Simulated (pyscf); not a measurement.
**Four-centre exchange: HC≡CH (SMILES C#C) + NH₃ (SMILES N) → HC≡CH (SMILES C#C) + NH₃ (SMILES N)**

Gas phase, singlet surface, charge 0. Bonds broken: C1–H6, H3–N5. Bonds formed: C1–H3, N5–H6. PySCF, gas phase, ωB97X-D3(BJ)/def2-SVP geometries. MP2 and CC: frozen core, UHF for open shells. ΔMP2 is the change of the MP2 total energy from the triple- to the quadruple-zeta basis.

Transition state (Å):

```xyz
8

C      0.2360     0.4030    -0.3853
C      0.8581     1.0450    -1.2323
H     -0.7289    -1.0995     0.4023
H      1.4030     1.6074    -1.9738
N     -1.0824    -0.9651     1.4025
H     -0.6342     0.0018     1.3159
H     -2.1012    -0.9485     1.4876
H     -0.6342    -1.5746     2.0903
```

One imaginary mode, 955i cm⁻¹; descent along it reached the two sides named, in the forms told below.

```tsv
bond	change	reactant side (Å)	saddle	product side
C1–H6	breaks	1.091	1.952	3.7
H3–N5	breaks	1.020	1.069	2.141
C1–H3	forms	3.7	1.952	1.091
N5–H6	forms	2.142	1.069	1.020
```

Electronic energies relative to the separated reactants (kcal/mol):

| level | barrier | reaction energy | reverse barrier |
|---|---|---|---|
| ωB97X-D3(BJ)/def2-TZVP | 49.2 | 0.0 | 49.2 |
| PBE/def2-TZVP | 44.4 | 0.0 | 44.4 |
| r²SCAN/def2-TZVP | 46.8 | 0.0 | 46.8 |
| B3LYP-D3(BJ)/def2-TZVP | 47.7 | 0.0 | 47.7 |
| PBE0-D3(BJ)/def2-TZVP | 46.1 | 0.0 | 46.1 |
| M06-2X/def2-TZVP | 49.4 | 0.0 | 49.4 |
| ωB97M-D3(BJ)/def2-TZVP | 47.8 | 0.0 | 47.8 |
| HF/def2-TZVP | 58.0 | 0.0 | 58.0 |
| MP2/def2-QZVPP | 49.8 | 0.0 | 49.8 |
| CCSD/def2-TZVPP | 52.1 | 0.0 | 52.1 |
| CCSD(T)/def2-TZVPP | 50.1 | 0.0 | 50.1 |
| CCSD(T)/def2-TZVPP + ΔMP2(QZVPP) | 50.4 | 0.0 | 50.4 |

With CCSD(T)/def2-TZVPP + ΔMP2(QZVPP) energies and thermal terms (ideal gas, 1 atm, RRHO with modes under 100 cm⁻¹ raised to 100, one conformer, R ln 2 for rigid chiral ones), in kcal/mol:

```tsv
T (K)	ΔH‡	ΔG‡	ΔH	ΔG
298	50.4	57.8	0.0	0.0
600	50.2	65.4	0.0	0.0
900	50.3	73.0	0.0	0.0
1200	50.5	80.6	0.0	0.0
```

On the reactant side the descent ends in a complex, 4.4 kcal/mol under the separated species and 53.6 kcal/mol under the saddle at ωB97X-D3(BJ)/def2-TZVP. On the product side the descent ends in a complex, 4.4 kcal/mol under the separated species and 53.6 kcal/mol under the saddle at ωB97X-D3(BJ)/def2-TZVP. One saddle was located; it need not be the lowest between these sides. The CCSD(T) − MP2 part came from the unnamed code, without density fitting, on the same reference.
